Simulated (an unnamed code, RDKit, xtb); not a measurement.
Species: dimethylsulfoxide, C2H6OS (charge 0, singlet). SMILES: CS(C)=O

Atoms: S1, O2, C3, C4, H5, H6, H7, H8, H9, H10. Bonds: S1-O2, S1-C3, S1-C4, C3-H5, C3-H7, C3-H8, C4-H6, C4-H9, C4-H10.

Optimised bond lengths (Å) and angles (degrees) at several levels: UFF with RDKit (atom types and bond orders taken from the charge-separated form C[S+](C)[O-], so S1-O2 is treated as a single bond); GFN1-xTB with xtb; B3LYP-D3(BJ)/def2-TZVP with the unnamed code.

| coordinate | UFF | GFN1-xTB | B3LYP-D3(BJ)/def2-TZVP |
|---|---|---|---|
| S1-O2 | 1.680 | 1.486 | 1.489 |
| S1-C3 | 1.778 | 1.824 | 1.817 |
| C3-H5 | 1.110 | 1.086 | 1.090 |
| C3-H8 | 1.109 | 1.086 | 1.088 |
| O2-S1-C3 | 109.5 | 104.4 | 106.6 |
| C3-S1-C4 | 109.8 | 97.1 | 96.3 |
| S1-C3-H5 | 109.6 | 110.3 | 109.0 |
| S1-C3-H7 | 109.5 | 108.8 | 109.9 |
| S1-C3-H8 | 109.5 | 106.7 | 106.6 |
